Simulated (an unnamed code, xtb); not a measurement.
# Relative energy of two structures of CH3AlSi

Structure I: a singlet given by its coordinates. Structure II: `[Al][CH]=[SiH2]`, a singlet. Both are isolated molecules in the gas phase, relaxed with B3LYP-D4/def2-TZVP.

I (Å):

```xyz
6

C    -0.2975    0.5133    0.7364
Al   -0.8540   -1.1282   -0.5757
Si    0.5858    1.2532   -0.6391
H     0.7145   -0.1803   -1.3668
H    -0.0751   -0.4300    1.2677
H    -0.8115    1.1683    1.4345
```

Close contacts (Å): C1–Al2 2.17, C1–Si3 1.79, Al2–Si3 2.78, C1–H5 1.11, C1–H6 1.09, Al2–H4 2.00, Al2–H5 2.12, Si3–H4 1.61.

II (Å):

```xyz
6

C     0.9919    0.4678   -0.5082
Al   -0.1867    0.5272   -2.0775
Si    2.2453   -0.6868   -0.3880
H     0.8785    1.1634    0.3238
H     2.4669   -1.6656   -1.4723
H     3.2126   -0.8689    0.7172
```

Task: Estimate E(II) − E(I) at the level CCSD(T)/def2-TZVPP.

Result: Calculated at CCSD(T)/def2-TZVPP: E(II) − E(I) = −6.65 kJ/mol, so structure II lies lower.

How the difference moves with the method:

```csv
level,geometry,E(II) − E(I) (kJ/mol),departure from the last row (kJ/mol),"job, with rough time for the two"
B3LYP-D4/def2-TZVP,B3LYP-D4/def2-TZVP,−10.22,−3.57,"optimisation, 2.5 min"
HF/def2-TZVPP,B3LYP-D4/def2-TZVP,−34.65,−28.00,part of the CCSD(T) run
MP2/def2-TZVPP,B3LYP-D4/def2-TZVP,−13.00,−6.35,part of the CCSD(T) run
CCSD(T)/def2-TZVPP,B3LYP-D4/def2-TZVP,−6.65,,"single point, 68 s"
```

None of the levels shown reverses the order. The largest departure from CCSD(T)/def2-TZVPP is that of HF/def2-TZVPP, 28.00 kJ/mol. Levels run at GFN2-xTB geometries aren't shown.

With harmonic frequencies from B3LYP-D4/def2-TZVP (ideal gas, rigid rotor, one conformer each, 298.15 K, 1 atm): the zero-point term adds −4.58 kJ/mol; ΔH is −10.26 and ΔG −12.54 kJ/mol.

The correlated steps freeze 11 core orbitals. Mirror images aren't counted in ΔG. Programs: unnamed code; the last row on 2 threads of AMD EPYC (Zen 3) on a shared host.

12 timed runs behind this (inputs of 6 atoms), on 2 threads of AMD EPYC (Zen 3). The machines were shared, so the times are rough. The unnamed code was a development build.
